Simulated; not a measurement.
Computed with an electronic-structure code on PBE0-D4/def2-TZVP structures; ΔE is electronic, products minus reactants. CCSD(T)/CBS adds triple-zeta CCSD(T) − MP2 to the extrapolated MP2 energy (def2 sets, frozen cores). This one scheme is used for every species. Each species was taken in one conformer, which may not be the lowest.

`C=C(C)CS` + acetylene → `C#CC(=C)C` + CH₃SH  (formal exchange of groups at a C–C bond)

```csv
species,MP2/CBS(def2) energy (Eh)
`C=C(C)CS`,-554.68875
`C#C`,-77.19853
`C#CC(=C)C`,-193.71562
CH₃SH,-438.17872
```

Task: Work out ΔE.

Result: ΔE = (-193.71562) + (-438.17872) − (-554.68875) − (-77.19853) = -0.00706 Eh = -18.5 kJ/mol. CCSD(T)/CBS gives -16.9 kJ/mol.

Largest T1 diagnostic among the species: 0.013.

In def2-TZVPP, CCSD(T) changes the Hartree–Fock value by +9.3 kJ/mol (the triples alone add +0.4 kJ/mol) and MP2 changes it by +7.7 kJ/mol. The D4 term adds +6.8 kJ/mol with B3LYP and +3.8 kJ/mol with PBE0; it sums over pairs of atoms, weighted by their polarisabilities, and B3LYP, whose exchange is more repulsive, gets the larger term.

B3LYP here is the variant with VWN-RPA as its local correlation; programs differ in this.

Wall-clock times of runs on species here (4 to 13 atoms): PBE0-D4/def2-TZVPP single point (4 runs), 0.35 to 4 s each; CCSD(T)/def2-TZVPP single point (4 runs), 1.1 s to 5.2 min each. They ran on 2 to 4 threads of various Arm Neoverse and Intel Xeon processors (where recorded). Some hosts were shared, and the program was a development build.
